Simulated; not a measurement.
**CSO (singlet): the correlation ladder at distance O2–S3 = 3.135 Å, cc-pVDZ**

An exercise on one series of results from a longer session: the logs are not shown, and one member is left open.

Method: cc-pVDZ, core rule «outside noble gas», up to 7 orbitals frozen; program: unnamed code, Gaussian basis.

The runs, in order: UHF; CCSD(T) on RHF; CCSD(T) on UHF; BCCD(T) on RHF; CISD; CCSDT(Q) on RHF; CCSDT(Q) on UHF; CASSCF and MRCISD+Q, 2 electrons in 2 orbitals; CASSCF and NEVPT2, 2 electrons in 2 orbitals; CASSCF and MRCISD+Q, 12 electrons in 10 orbitals; CASSCF and NEVPT2, 12 electrons in 10 orbitals.

25 further runs of the same task are left out: 10 for a known fault of the program, 1 for a mislabelled method, 13 that didn't finish, 1 set aside as unsound or not needed.

**The geometry**

The geometry derives from a PBE0/def2-TZVP stationary point (not a proven minimum). One bond is set to the value named and the two fragments are kept rigid.

3 atoms, charge 0, spin multiplicity 1.

Atoms are counted from 1 here; the program's logs count them from 0.

Bond lengths: C1–O2 1.148 Å.

Set-up of the first run:

The input, in.yaml:

```yaml
crystal:
  periodic: [false, false, false]
  atoms:
    - {symbol: C, position_ang: [0.000000, 0.000000, -1.810133]}
    - {symbol: O, position_ang: [0.000000, 0.000000, -0.662433]}
    - {symbol: S, position_ang: [0.000000, 0.000000, 2.472567]}
basis:
  gaussian: {orbitals: cc-pVDZ}
magnetization: {spin_polarized: true, initial_magnetization: 0}
hamiltonian: {xc: hf}
output: {orbitals: {seedname: orbitals}}
```

Launch:

```console
$ dft run in.yaml --threads 1 --pin off --events-out ev --progress --plain --max-ram 2393MiB
```

Steps of the session up to this table: UHF; CCSD(T) on RHF; CCSD(T) on UHF; BCCD(T) on RHF; CISD; CCSDT(Q) on RHF; CCSDT(Q) on UHF; CASSCF and MRCISD+Q, 2 electrons in 2 orbitals; CASSCF and NEVPT2, 2 electrons in 2 orbitals; CASSCF and MRCISD+Q, 12 electrons in 10 orbitals; CASSCF and NEVPT2, 12 electrons in 10 orbitals.

One of the session's tables, all rows but one given; the rest of the session is left out.

| method | from RCCSDT(Q) (meV) |
| --- | --- |
| RHF | +12164.7 |
| UHF | +10516.1 |
| RMP2 | +1637.0 |
| UMP2 | +453.6 |
| CISD | +2040.1 |
| RCCSD | +580.7 |
| UCCSD | -425.2 |
| RCCSD(T) | +145.2 |
| UCCSD(T) | -876.3 |
| BCCD(T) | +146.1 |
| RCCSDT | +82.1 |
| UCCSDT | -1221.9 |
| RCCSDT(Q) | 0 |
| UCCSDT(Q) | ? |
| CASSCF valence | +7972.6 |
| NEVPT2 valence | +1475.8 |
| MRCISD valence | +728.7 |
| MRCISD+Q valence | +53.5 |

**Question.** Estimate the row for UCCSDT(Q).

The run gave: from RCCSDT(Q) (meV): -1307.1. In the column «from RCCSDT(Q) (meV)» it is the lowest.

Among the levels timed on like hardware and quicker than the yardstick, those that no quicker one beats, quickest first: CISD (2.2 s, +2040.1 meV); BCCD(T) (2.4 s, +146.1 meV); RCCSD(T) (3.7 s, +145.2 meV); MRCISD+Q valence (12 s, +53.5 meV).

Left out of the table: CASSCF pair, NEVPT2 pair, MRCISD pair, MRCISD+Q pair (the active space lost an orbital or holds another state than full CI finds).

To keep in mind: The determinant is far from a pure spin state, so its energy mixes those of several spin states (harmless only where they are near-degenerate, as at dissociation). The program flags UCCSD(T), UCCSDT(Q) as in doubt, so those rows may rest on another solution; read them beside their warnings. With 1.3 effectively unpaired electrons against 0 the state is strongly multireference. Warnings: restricted reference is unstable; spin contamination. Restricted and unrestricted rows rest on different reference determinants; where their highest levels disagree by more than a few hundredths of an eV, they describe different states and don't form one ladder. Warnings in the runs' records: large difference, passed over end, lower state.

Cost: 11 timed runs behind this (inputs of 3 atoms) took 1.6 to 95 s of wall time each (median 3.7 s), on one thread of Arm Neoverse V1. Among them: BCCD(T)/cc-pVDZ, 2.4 s; CCSD(T)/cc-pVDZ (2 runs), 3.7 to 25 s each; CCSDT(Q)/cc-pVDZ (2 runs), 19 to 95 s each. Each time covers all that its run computed. The hosts were shared with other jobs. The program was a development build.
